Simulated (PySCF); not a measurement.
## What binds to ammonia, and how strongly

Gas-phase complexes of ammonia, each in one structure from a short search with a few starts, optimised by PBE0-D3(BJ)/def2-TZVPD; other ways of binding may lie lower. Energies in kcal/mol, CCSD(T) at its estimated basis limit, counterpoise-corrected (PySCF): interaction is complex less parts frozen as they stand in it. Contacts are written partner···ammonia; electrostatic, Pauli and orbital are terms of the uncorrected MP2 energy, whose rest is dispersion or correlation. The CCSD(T) estimate is Hartree-Fock/aug-cc-pVQZ, plus the MP2 correlation part extrapolated as X⁻³ from aug-cc-pVTZ and aug-cc-pVQZ, plus CCSD(T) less MP2 in aug-cc-pVDZ; noble-gas cores are frozen. It isn't the exact limit.

2 other partners are left out, for which the search missed the form known or expected to bind best.

Frequency runs check only 3 of the 5 structures; an imaginary mode is left, so that the point isn't a minimum, in the complex with carbon monoxide (27i cm⁻¹). 2 further partners within 0.25 kcal/mol of a listed one are not ranked.

Problem. Order these partners of ammonia by interaction energy, strongest first: methylamine, hydrogen chloride, silanol, methane, carbon monoxide.

Solution. hydrogen chloride (-9.9), silanol (-9.2), methylamine (-3.1), carbon monoxide (-1.0), methane (-0.7).
```json
{"partner": "hydrogen chloride", "contact": "H···N", "distance (Å)": "1.64", "interaction": "-9.9", "electrostatic": "-25.2", "Pauli": "37.4", "orbital": "-18.3"}
{"partner": "silanol", "contact": "H···N", "distance (Å)": "1.81", "interaction": "-9.2", "electrostatic": "-16.8", "Pauli": "17.9", "orbital": "-7.3"}
{"partner": "methylamine", "contact": "H···N", "distance (Å)": "2.24", "interaction": "-3.1", "electrostatic": "-5.6", "Pauli": "6.0", "orbital": "-1.7"}
{"partner": "carbon monoxide", "contact": "C···H", "distance (Å)": "2.82", "interaction": "-1.0", "electrostatic": "-1.3", "Pauli": "1.5", "orbital": "-0.3"}
{"partner": "methane", "contact": "H···N", "distance (Å)": "2.70", "interaction": "-0.7", "electrostatic": "-1.1", "Pauli": "1.7", "orbital": "-0.5"}
```

Timing: 10 timed runs behind this (inputs of 6 to 11 atoms) took 32 s to 8.6 min of wall time each (median 1.9 min), on one thread of various AMD EPYC, Arm Neoverse and Intel Xeon processors. The hosts were shared with other jobs, which can slow a run.
